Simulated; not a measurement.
A first try at a geometry optimisation of C4H4, SMILES C=C1C=C1, using the DFT code, driven from Python.

The cells in order, each with its output:

```python
import itertools

import dft as az
from ase import Atoms
from ase.data import atomic_numbers, covalent_radii
import numpy as np
```

```python
atoms = Atoms(["C", "C", "C", "C", "H", "H", "H", "H"], positions=[
    [-0.7586, 1.1281, -0.154],
    [-0.0801, 0.0924, -0.0183],
    [1.1121, -0.5251, 0.1013],
    [0.1228, -1.258, 0.1199],
    [-1.8858, 1.1032, -0.2408],
    [-0.3483, 2.1685, -0.2361],
    [2.2242, -0.5342, 0.1819],
    [-0.2941, -2.232, 0.1904],
])
mol = az.Crystal.molecule_from_ase(atoms)
```

```python
setup = (
    mol.calculation()
    .basis(gaussian="def2-SVP")
    .functional("HF")
    .charge(1)
)
symbols = [site.symbol for site in mol.cartesian_sites]
start = np.array([site.position_ang for site in mol.cartesian_sites], dtype=float)
report = setup.relax(force_tolerance=0.02, max_steps=30).run(threads=1).report
end = np.array(report["positions_ang"])
```

```python
print("reference energy %16.6f eV" % report["reference_energy_ev"])
print("total energy     %16.6f eV" % report["free_energy_ev"])
print("occupied orbitals outside the frozen core (up, down):", report["n_occupied"], " frozen:", report["n_frozen"], " virtual:", report["n_virtual"])
```

    reference energy     -4172.087615 eV
    total energy         -4172.087615 eV
    occupied orbitals outside the frozen core (up, down): [14, 13]  frozen: 0  virtual: [62, 63]

```python
# pairs closer than 1.2 times the sum of covalent radii, before or after
radius = [covalent_radii[atomic_numbers[s]] for s in symbols]
span = lambda where, i, j: np.linalg.norm(where[i] - where[j])
bonded = [(i, j) for i, j in itertools.combinations(range(len(symbols)), 2) if min(span(start, i, j), span(end, i, j)) < 1.2 * (radius[i] + radius[j])]
print("pair        before    after (A)")
for i, j in bonded:
    print(f"{symbols[i]}{i}-{symbols[j]}{j}".ljust(10), f"{span(start, i, j):8.4f} {span(end, i, j):8.4f}")
for first, second in list(itertools.combinations(bonded, 2)):
    shared = set(first) & set(second)
    if shared and symbols[(j := shared.pop())] != "H":
        i, k = sorted((set(first) | set(second)) - {j})
        u, v = end[i] - end[j], end[k] - end[j]
        angle = np.degrees(np.arccos(np.clip(u @ v / np.linalg.norm(u) / np.linalg.norm(v), -1, 1)))
        print(f"final angle {symbols[i]}{i}-{symbols[j]}{j}-{symbols[k]}{k}: {angle:.2f} deg")
with open("c4h4_opt.xyz", "w") as handle:
    handle.write(f"{len(symbols)}\nrelaxed C4H4\n")
    handle.writelines(f"{s:2s} {x:11.6f} {y:11.6f} {z:11.6f}\n" for s, (x, y, z) in zip(symbols, end))
```

    pair        before    after (A)
    C0-C1        1.2456   1.4233
    C0-H4        1.1308   1.0798
    C0-H5        1.1214   1.0798
    C1-C2        1.3479   1.3651
    C1-C3        1.3725   1.3651
    C2-C3        1.2313   1.3412
    C2-H6        1.1151   1.0808
    C3-H7        1.0618   1.0808
    final angle C1-C0-H4: 119.79 deg
    final angle C1-C0-H5: 119.79 deg
    final angle C0-C1-C2: 150.58 deg
    final angle C0-C1-C3: 150.58 deg
    final angle H4-C0-H5: 120.43 deg
    final angle C2-C1-C3: 58.85 deg
    final angle C1-C2-C3: 60.58 deg
    final angle C1-C2-H6: 149.91 deg
    final angle C1-C3-C2: 60.58 deg
    final angle C1-C3-H7: 149.91 deg
    final angle C3-C2-H6: 149.51 deg
    final angle C2-C3-H7: 149.51 deg

The session ran to its end, but the result can't be trusted. Why?

The fault: the net charge is wrong for this system. The cap on steps that the faulty run carried goes too. The correction:

```diff
--- before
+++ after
@@
     .functional("HF")
-    .charge(1)
 )
@@
 start = np.array([site.position_ang for site in mol.cartesian_sites], dtype=float)
-report = setup.relax(force_tolerance=0.02, max_steps=30).run(threads=1).report
+report = setup.relax(force_tolerance=0.02).run(threads=1).report
 end = np.array(report["positions_ang"])
```

Run as a notebook:

(earlier cells as before)

**Cell 3**
```python
setup = (
    mol.calculation()
    .basis(gaussian="def2-SVP")
    .functional("HF")
)
symbols = [site.symbol for site in mol.cartesian_sites]
start = np.array([site.position_ang for site in mol.cartesian_sites], dtype=float)
report = setup.relax(force_tolerance=0.02).run(threads=1).report
end = np.array(report["positions_ang"])
```

**Cell 4**
```python
print("reference energy %16.6f eV" % report["reference_energy_ev"])
print("total energy     %16.6f eV" % report["free_energy_ev"])
print("occupied orbitals outside the frozen core (up, down):", report["n_occupied"], " frozen:", report["n_frozen"], " virtual:", report["n_virtual"])
```
Output:
```text
reference energy     -4178.570522 eV
total energy         -4178.570522 eV
occupied orbitals outside the frozen core (up, down): [14, 14]  frozen: 0  virtual: [62, 62]
```

**Cell 5**
```python
# pairs closer than 1.2 times the sum of covalent radii, before or after
radius = [covalent_radii[atomic_numbers[s]] for s in symbols]
span = lambda where, i, j: np.linalg.norm(where[i] - where[j])
bonded = [(i, j) for i, j in itertools.combinations(range(len(symbols)), 2) if min(span(start, i, j), span(end, i, j)) < 1.2 * (radius[i] + radius[j])]
print("pair        before    after (A)")
for i, j in bonded:
    print(f"{symbols[i]}{i}-{symbols[j]}{j}".ljust(10), f"{span(start, i, j):8.4f} {span(end, i, j):8.4f}")
for first, second in list(itertools.combinations(bonded, 2)):
    shared = set(first) & set(second)
    if shared and symbols[(j := shared.pop())] != "H":
        i, k = sorted((set(first) | set(second)) - {j})
        u, v = end[i] - end[j], end[k] - end[j]
        angle = np.degrees(np.arccos(np.clip(u @ v / np.linalg.norm(u) / np.linalg.norm(v), -1, 1)))
        print(f"final angle {symbols[i]}{i}-{symbols[j]}{j}-{symbols[k]}{k}: {angle:.2f} deg")
with open("c4h4_opt.xyz", "w") as handle:
    handle.write(f"{len(symbols)}\nrelaxed C4H4\n")
    handle.writelines(f"{s:2s} {x:11.6f} {y:11.6f} {z:11.6f}\n" for s, (x, y, z) in zip(symbols, end))
```
Output:
```text
pair        before    after (A)
C0-C1        1.2456   1.3245
C0-H4        1.1308   1.0815
C0-H5        1.1214   1.0815
C1-C2        1.3479   1.4280
C1-C3        1.3725   1.4280
C2-C3        1.2313   1.3055
C2-H6        1.1151   1.0770
C3-H7        1.0618   1.0770
final angle C1-C0-H4: 120.84 deg
final angle C1-C0-H5: 120.83 deg
final angle C0-C1-C2: 152.80 deg
final angle C0-C1-C3: 152.80 deg
final angle H4-C0-H5: 118.32 deg
final angle C2-C1-C3: 54.40 deg
final angle C1-C2-C3: 62.80 deg
final angle C1-C2-H6: 148.83 deg
final angle C1-C3-C2: 62.80 deg
final angle C1-C3-H7: 148.84 deg
final angle C3-C2-H6: 148.37 deg
final angle C2-C3-H7: 148.36 deg
```

File `c4h4_opt.xyz` afterwards:
```text
8
relaxed C4H4
C    -0.813347    1.192731   -0.173091
C    -0.067874    0.108268   -0.022864
C     1.185067   -0.562011    0.119045
C     0.109005   -1.301265    0.122882
H    -1.890772    1.120935   -0.233330
H    -0.359909    2.172422   -0.238256
H     2.258844   -0.505149    0.180356
H    -0.328814   -2.283031    0.189559
```

Caveats:
- Total energies depend on the basis set; only differences at equal settings carry meaning.
- The end point is the stationary point reached from this start; no frequency run checks that it is a minimum, and the basis set is modest.
- Hardware and time: 11 s on 1 thread of Arm Neoverse N1, on a shared host, peak memory 0.21 GiB.
